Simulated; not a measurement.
Start from `ClCC1CO1` and change one atom or group to get `ClC1CO1`.

PBE0-D4/def2-TZVP geometries, multiplicity 1. Each molecule was computed in one conformer, which needn't be the lowest.

```
                                      property  `ClCC1CO1`
          HOMO–LUMO gap (PBE0/def2-TZVPP) / eV        8.85
         HOMO energy (ωB97M-V/def2-TZVPP) / eV      -10.58
size of the dipole moment (PBE/def2-TZVPP) / D        0.51
             LUMO energy (PBE/def2-TZVPP) / eV       -0.48
           LUMO energy (B3LYP/def2-TZVPP) / eV        0.37
       HOMO–LUMO gap (ωB97M-V/def2-TZVPP) / eV       13.30
```

Q: What does the change do to each property? (Best estimate.)

A: The calculation gave: 
| property | `ClC1CO1` | shift |
| --- | --- | --- |
| HOMO–LUMO gap (PBE0/def2-TZVPP) / eV | 9.20 | 0.35 |
| HOMO energy (ωB97M-V/def2-TZVPP) / eV | -10.65 | -0.07 |
| size of the dipole moment (PBE/def2-TZVPP) / D | 2.02 | 1.51 |
| LUMO energy (PBE/def2-TZVPP) / eV | -0.27 | 0.21 |
| LUMO energy (B3LYP/def2-TZVPP) / eV | 0.53 | 0.16 |
| HOMO–LUMO gap (ωB97M-V/def2-TZVPP) / eV | 13.49 | 0.19 |

With PBE0 the HOMO falls by 0.17 eV and the LUMO rises by 0.19 eV, so the gap widens by about 0.36 eV. PBE moves the HOMO by -0.31 eV and ωB97M-V by -0.07 eV. The zero-point energy changes by -75.6 kJ/mol with -9 modes. Dipoles are sizes alone; their direction can turn.

B3LYP here is the variant with VWN-RPA as its local correlation; programs differ in this.

Positive LUMOs are unbound, so they and the gaps depend on the basis.

Wall-clock times of runs on species here (7 to 10 atoms): PBE0-D4/def2-TZVPP single point (2 runs), 1.5 to 2.5 s each; B97M-V/def2-TZVPP single point (2 runs), 4.5 to 8.5 s each; wB97M-V/def2-TZVPP single point (2 runs), 4.8 to 9.5 s each; PBE0-D4/def2-TZVP relaxation (2 runs), 11 to 22 s each; PBE0-D4/def2-TZVP vibrational analysis (2 runs), 45 s to 2 min each. They ran on 4 threads of Arm Neoverse V1 (where recorded). Some hosts were shared with other jobs. The program was a development build.
